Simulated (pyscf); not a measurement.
`[CH3][CH]([F])[F]` + `[CH3]` [doublet] -> `[CH3][C]([CH3])[F]` [doublet] + `[FH]`, a concerted two-bond exchange (doublet surface; C–F, C–H broken, C–C, F–H formed). Optimised with ωB97X-D3(BJ)/def2-SVP in PySCF. Energies in kcal/mol from the separated reactants.

Small-basis levels: PySCF, no dispersion term, spherical d functions. Open shells are spin-unrestricted. 

Question: In single points B3LYP/6-31G* puts the saddle at 52.6 kcal/mol and the reaction energy at +2.7 kcal/mol. Should these be trusted to within a few kcal/mol? Compare with ωB97M-D3(BJ)/def2-TZVP.

Answer: ωB97M-D3(BJ)/def2-TZVP gives ΔE‡ = 52.4 kcal/mol and ΔE = -7.5 kcal/mol. B3LYP/6-31G* lies 0.2 kcal/mol over it in the barrier and 10.3 kcal/mol over it in the reaction energy, so on this step it does not hold to within 3.0 kcal/mol. ωB97M-D3(BJ)/def2-TZVP has limits of its own. On the product side the descent ends in a complex (not fully relaxed), 5.4 kcal/mol under the separated species and 66.0 kcal/mol under the saddle at ωB97X-D3(BJ)/def2-TZVP. One saddle was located; it need not be the lowest between these sides.
